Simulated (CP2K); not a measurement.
**NH (imidogen) at UPBE0/TZV2P-MOLOPT-PBE0-GTH (core potential)**

What is the vertical electron affinity of NH (imidogen) at UPBE0/TZV2P-MOLOPT-PBE0-GTH (core potential)? 

The results are computed with CP2K 2026.2.

## 1. The structure to begin with

NH: 2 atoms, total charge 0, spin state triplet. As SMILES, `[NH]`. The bond length is the measured one.

Bond lengths: N1–H2 1.036 Å.

## 2. A single-point energy at UPBE0/TZV2P-MOLOPT-PBE0-GTH (core potential)

job.inp

```
&GLOBAL
  PROJECT_NAME job
  RUN_TYPE ENERGY
  PRINT_LEVEL MEDIUM
&END GLOBAL

&FORCE_EVAL
  METHOD QS
  &DFT
    BASIS_SET_FILE_NAME BASIS_MOLOPT_UZH
    BASIS_SET_FILE_NAME BASIS_ADMM_UZH
    POTENTIAL_FILE_NAME POTENTIAL_UZH
    MULTIPLICITY 3
    UNRESTRICTED_KOHN_SHAM T
    &QS
      METHOD GPW
      EPS_DEFAULT 1.0E-10
    &END QS
    &MGRID
      CUTOFF 400
      REL_CUTOFF 50
      NGRIDS 4
    &END MGRID
    &POISSON
      PERIODIC NONE
      POISSON_SOLVER WAVELET
    &END POISSON
    &SCF
      SCF_GUESS ATOMIC
      EPS_SCF 1.0E-06
      MAX_SCF 30
      &OT
        MINIMIZER CG
        PRECONDITIONER FULL_ALL
      &END OT
      &OUTER_SCF
        EPS_SCF 1.0E-06
        MAX_SCF 8
      &END OUTER_SCF
    &END SCF
    &XC
      &XC_FUNCTIONAL
        &PBE
          SCALE_X 0.75
          SCALE_C 1.0
        &END PBE
      &END XC_FUNCTIONAL
      &HF
        FRACTION 0.25
        &SCREENING
          EPS_SCHWARZ 1.0E-09
        &END SCREENING
        &MEMORY
          MAX_MEMORY 1050
        &END MEMORY
      &END HF
    &END XC
    &AUXILIARY_DENSITY_MATRIX_METHOD
      ADMM_TYPE ADMMS
      EXCH_CORRECTION_FUNC PBEX
    &END AUXILIARY_DENSITY_MATRIX_METHOD
    &PRINT
      &MOMENTS
        PERIODIC F
        REFERENCE COM
        MAX_MOMENT 1
      &END MOMENTS
      &MO_CUBES
        NLUMO 1
        NHOMO -1
        WRITE_CUBE F
      &END MO_CUBES
      &HIRSHFELD OFF
      &END HIRSHFELD
    &END PRINT
  &END DFT
  &SUBSYS
    &CELL
      ABC 11 11 11
      PERIODIC NONE
    &END CELL
    &COORD
      UNIT bohr
      N      0.0000000     0.0000000     0.0000000
      H      0.0000000     0.0000000     1.9581531
    &END COORD
    &TOPOLOGY
      &CENTER_COORDINATES
      &END CENTER_COORDINATES
    &END TOPOLOGY
    &KIND N
      BASIS_SET ORB TZV2P-MOLOPT-PBE0-GTH-q5
      BASIS_SET AUX_FIT admm-tzp-q5
      POTENTIAL GTH-PBE0-q5
    &END KIND
    &KIND H
      BASIS_SET ORB TZV2P-MOLOPT-PBE0-GTH-q1
      BASIS_SET AUX_FIT admm-tzp-q1
      POTENTIAL GTH-PBE0-q1
    &END KIND
  &END SUBSYS
&END FORCE_EVAL
```

On the command line:

```bash
$ OMP_NUM_THREADS=1 cp2k.psmp -i job.inp -o job.out
```

Output:

```text
CP2K| version string:                                       CP2K version 2026.2
[...]
 GLOBAL| Method name                                                        CP2K
[...]
 GLOBAL| Run type                                                         ENERGY
[...]
 DFT| Spin unrestricted (spin-polarized) Kohn-Sham calculation               UKS
 DFT| Multiplicity                                                             3
[...]
 DFT| Charge                                                                   0
[...]
 FUNCTIONAL| PBE:
 QS| Method:                                                                 GPW
[...]
 QS| Density cutoff [a.u.]:                                                200.0
[...]
 QS| Relative density cutoff [a.u.]:                                        25.0
[...]
                             - Atoms:                                          2
[...]
                             - Spherical basis functions:                     43
[...]
 Number of electrons:                                                          4
[...]
     1 OT CG       0.15E+00    9.2     0.09868960        -9.7834247141 -9.78E+00
[...]
    16 OT CG       0.43E+00    8.3     0.00000047       -10.4031852177 -1.22E-10
  *** SCF run converged in    16 steps ***
[...]
  Overlap energy of the core charge distribution:               0.00000004548352
  Self energy of the core charge distribution:                -26.23478502246575
  Core Hamiltonian energy:                                      7.51641748604985
  Hartree energy:                                              11.09450456882753
  Exchange-correlation energy:                                 -2.12834895243434
  Hartree-Fock Exchange energy:                                -0.65097334315481
  Total energy:                                               -10.40318521769401
[...]
                     Mulliken Population Analysis
 #  Atom  Element  Kind  Atomic population (alpha,beta) Net charge  Spin moment
       1     N        1         3.565902     1.520691    -0.086593     2.045212
       2     H        2         0.434098     0.479309     0.086593    -0.045212
 # Total charge and spin        4.000000     2.000000    -0.000000     2.000000
[...]
  Dipole moment [Debye]
    X= -0.3270896E-06 Y= -0.2446849E-05 Z=  0.1587228E+01  Total=      1.5872285
[...]
 WARNING : did not converge in ot_eigensolver
 number of iterations          299  exceeded maximum
 current gradient / target gradient   4.7271859235174834E-004  /    1.0000000000000001E-005
[...]
 HOMO - LUMO gap [eV] :    7.772940
 ENERGY| Total FORCE_EVAL ( QS ) energy [hartree]            -10.403185217694006
[...]
```

It took 3.8 min on 1 thread of Arm Neoverse V1, shared host; peak memory 1.5 GiB.

## 3. The doublet anion

mol.inp

```
&GLOBAL
  PROJECT mol
  RUN_TYPE ENERGY
  PRINT_LEVEL MEDIUM
&END

&FORCE_EVAL
  METHOD QUICKSTEP
  &DFT
    BASIS_SET_FILE_NAME BASIS_MOLOPT_UZH
    BASIS_SET_FILE_NAME BASIS_ADMM_UZH
    POTENTIAL_FILE_NAME POTENTIAL_UZH
    CHARGE -1
    MULTIPLICITY 2
    UKS T
    &QS
      METHOD GPW
      EPS_DEFAULT 1.0E-10
    &END
    &MGRID
      CUTOFF 400
      REL_CUTOFF 50
      NGRIDS 4
    &END
    &POISSON
      PERIODIC NONE
      POISSON_SOLVER WAVELET
    &END
    &SCF
      SCF_GUESS ATOMIC
      EPS_SCF 1.0E-06
      MAX_SCF 50
      &OT ON
        MINIMIZER DIIS
        PRECONDITIONER FULL_ALL
      &END
      &OUTER_SCF
        EPS_SCF 1.0E-06
        MAX_SCF 5
      &END
    &END
    &XC
      &XC_FUNCTIONAL
        &PBE
          SCALE_X 0.75
          SCALE_C 1.0
        &END
      &END
      &HF
        FRACTION 0.25
        &SCREENING
          EPS_SCHWARZ 1.0E-09
          SCREEN_ON_INITIAL_P F
        &END
        &INTERACTION_POTENTIAL
          POTENTIAL_TYPE COULOMB
        &END
        &MEMORY
          MAX_MEMORY 1050
        &END
      &END
    &END
    &AUXILIARY_DENSITY_MATRIX_METHOD
      ADMM_TYPE ADMMS
      EXCH_CORRECTION_FUNC PBEX
    &END
    &PRINT
      &MOMENTS
        PERIODIC F
        REFERENCE COM
        MAX_MOMENT 1
      &END
      &MO_CUBES
        NLUMO 5
        NHOMO -1
        WRITE_CUBE F
      &END
      &HIRSHFELD OFF
      &END
    &END
  &END
  &SUBSYS
    &CELL
      ABC [angstrom] 11 11 11
      PERIODIC NONE
    &END
    &COORD
      UNIT bohr
      N      0.0000000     0.0000000     0.0000000
      H      0.0000000     0.0000000     1.9581531
    &END
    &TOPOLOGY
      &CENTER_COORDINATES
      &END
    &END
    &KIND N
      BASIS_SET ORB TZV2P-MOLOPT-PBE0-GTH-q5
      BASIS_SET AUX_FIT admm-tzp-q5
      POTENTIAL GTH-PBE0-q5
    &END
    &KIND H
      BASIS_SET ORB TZV2P-MOLOPT-PBE0-GTH-q1
      BASIS_SET AUX_FIT admm-tzp-q1
      POTENTIAL GTH-PBE0-q1
    &END
  &END
&END
```

On the command line:

```bash
$ OMP_NUM_THREADS=1 cp2k.psmp mol.inp > mol.out
```

Output, cut to the lines that bear on the results:

```text
CP2K| version string:                                       CP2K version 2026.2
[...]
 GLOBAL| Method name                                                        CP2K
[...]
 GLOBAL| Run type                                                         ENERGY
[...]
 DFT| Spin unrestricted (spin-polarized) Kohn-Sham calculation               UKS
 DFT| Multiplicity                                                             2
[...]
 DFT| Charge                                                                  -1
[...]
 FUNCTIONAL| PBE:
 QS| Method:                                                                 GPW
[...]
 QS| Density cutoff [a.u.]:                                                200.0
[...]
 QS| Relative density cutoff [a.u.]:                                        25.0
[...]
                             - Atoms:                                          2
[...]
                             - Spherical basis functions:                     43
[...]
 Number of electrons:                                                          4
[...]
     1 OT DIIS     0.15E+00    9.3     0.12041603        -9.4580482686 -9.46E+00
[...]
    40 OT DIIS     0.15E+00    8.5     0.00000056       -10.3945397588 -2.38E-10
  *** SCF run converged in    40 steps ***
[...]
  Overlap energy of the core charge distribution:               0.00000004548352
  Self energy of the core charge distribution:                -26.23478502246575
  Core Hamiltonian energy:                                      7.68540385927851
  Hartree energy:                                              11.15915853941954
  Exchange-correlation energy:                                 -2.30814914953261
  Hartree-Fock Exchange energy:                                -0.69616803096127
  Total energy:                                               -10.39453975877806
[...]
                     Mulliken Population Analysis
 #  Atom  Element  Kind  Atomic population (alpha,beta) Net charge  Spin moment
       1     N        1         3.495187     2.472246    -0.967433     1.022940
       2     H        2         0.504813     0.527754    -0.032567    -0.022940
 # Total charge and spin        4.000000     3.000000    -1.000000     1.000000
[...]
  Dipole moment [Debye]
    X= -0.1581103E-05 Y= -0.4041774E-06 Z=  0.1281616E+01  Total=      1.2816162
[...]
 HOMO - LUMO gap [eV] :    3.764966
 ENERGY| Total FORCE_EVAL ( QS ) energy [hartree]            -10.394539758778061
[...]
```

Run time: 5.9 min. Hardware: 1 thread of Arm Neoverse V1, shared host; peak memory 1.5 GiB.

## 4. Summary of results

Level: UPBE0/TZV2P-MOLOPT-PBE0-GTH (core potential).

```
                                         quantity         value
                         triplet NH: total energy  -10.40319 Eh
                        triplet NH: dipole moment        1.59 D
   triplet NH: HOMO energy (highest over α and β)      -9.74 eV
    triplet NH: LUMO energy (lowest over α and β)      -2.32 eV
                                 triplet NH: ⟨S²⟩         2.007
                      doublet anion: total energy  -10.39454 Eh
doublet anion: HOMO energy (highest over α and β)       2.88 eV
 doublet anion: LUMO energy (lowest over α and β)       6.64 eV
                              doublet anion: ⟨S²⟩         0.754
vertical electron affinity (to the doublet anion)     -0.235 eV
```

The anion lies 0.24 eV (22.7 kJ/mol) above the neutral: the electron isn't bound at this level, and such a value depends on the basis. Without diffuse functions anions come out too high. The HOMO (doublet anion) lies at positive energy, 2.88 eV; only total energies tell whether the electron is bound.
